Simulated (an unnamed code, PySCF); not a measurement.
This PySCF input computes a SVWN5/def2-TZVPD energy:

```python
from pyscf import gto, scf, dft

mol = gto.M(
    atom='''
    C    -0.04887922    0.02816407    0.01029449
    O     0.09072173    1.27310310   -0.27738523
    O    -1.23147366   -0.37305957    0.26682771
    H    -1.91131900    0.32935391    0.20573748
    C     1.05439472   -0.94695257    0.03698835
    H     1.93332978   -0.51883307    0.52200439
    H     0.74223535   -1.85924173    0.53822897
    H     1.32196362   -1.18489202   -0.99951600
    H     1.00671254    1.54599575   -0.46569164
    ''',
    basis='def2-tzvpd',
    charge=1,
    spin=0,
    verbose=4,
)

mf = dft.RKS(mol, xc='svwn').density_fit(auxbasis='def2-universal-jkfit')
mf.grids.level = 3
mf.conv_tol = 1e-9
mf.max_cycle = 100
mf.max_memory = 1500
mf.kernel()
if not mf.converged:
    mf = mf.newton()
    mf.kernel(mf.make_rdm1())
mf.analyze()
```

**Question.** Write an input for the same energy in the unnamed code and say what it gives.

**Answer.** 
Unnamed-code input:
```yaml
crystal:
  periodic: [false, false, false]
  atoms:
    - {symbol: C, position_ang: [-0.04887922, 0.02816407, 0.01029449]}
    - {symbol: O, position_ang: [0.09072173, 1.27310310, -0.27738523]}
    - {symbol: O, position_ang: [-1.23147366, -0.37305957, 0.26682771]}
    - {symbol: H, position_ang: [-1.91131900, 0.32935391, 0.20573748]}
    - {symbol: C, position_ang: [1.05439472, -0.94695257, 0.03698835]}
    - {symbol: H, position_ang: [1.93332978, -0.51883307, 0.52200439]}
    - {symbol: H, position_ang: [0.74223535, -1.85924173, 0.53822897]}
    - {symbol: H, position_ang: [1.32196362, -1.18489202, -0.99951600]}
    - {symbol: H, position_ang: [1.00671254, 1.54599575, -0.46569164]}
basis:
  gaussian:
    orbitals: def2-TZVPD
hamiltonian:
  xc: {name: SVWN5}
total_charge: 1
output: {forces: true}
```
It gives -227.70098 Eh, and PySCF -227.70108 Eh, a difference of 0.10 mEh, from the treatment of integrals and grids.

It need not be the lowest isomer of its formula.
